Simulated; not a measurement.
## Which is lower?

Two relaxed structures of C3H5N, closed shell (PBE0-D4/def2-TZVP; forces vanish, vibrations not checked).

A:

C1  (-0.166, 1.240, -0.970)
C2  (0.294, -1.544, 1.215)
C3  (-0.251, -0.620, 0.466)
N4  (-0.829, 0.204, -0.207)
H5  (-0.453, 1.140, -2.018)
H6  (-0.523, 2.211, -0.624)
H7  (0.925, 1.201, -0.886)
H8  (0.476, -1.358, 2.265)
H9  (0.564, -2.502, 0.791)
(Å)

B:

```
9
angstrom
C -0.1439 1.3736 -1.0856
C -0.0658 0.2259 -0.1997
C -0.0051 -0.7232 0.5368
N -0.0053 -1.8028 1.3482
H -0.7925 1.1738 -1.9432
H -0.5601 2.2352 -0.5565
H 0.8391 1.6646 -1.4664
H 0.1401 -1.5917 2.3245
H 0.5936 -2.5554 1.0418
```

Computed with an electronic-structure code (basis: def2-TZVPP); correlated methods freeze the cores. B3LYP uses VWN-RPA correlation.

Which structure is lower at CCSD(T), and by how much? (To be estimated.)

The calculation gives: A, by 0.273 eV (electronic energy, against the other). By their contacts, A is C₃H₅N (C=C=NC) and B is C₃H₅N (CC#CN).

All methods give the same order:

| method | E(B) − E(A) (eV) |
| --- | --- |
| PBE-D4 | 0.400 |
| r2SCAN-D4 | 0.405 |
| PBE0-D4 | 0.306 |
| B3LYP-D4 | 0.374 |
| wB97M-V | 0.278 |
| HF | 0.241 |
| MP2 | 0.176 |
| CCSD | 0.236 |
| CCSD(T) | 0.273 |

No T1 diagnostic of these runs exceeds 0.014.

For scale, one of the runs: CCSD(T)/def2-TZVPP, 194 basis functions, launched by `dft run in.yaml --threads 2 --pin off --events-out ev --progress --plain --max-ram 4352MiB`. Hardware: 2 CPU threads of an Arm Neoverse V2, shared host. Wall time 52 s; peak host memory 2.3 GiB.
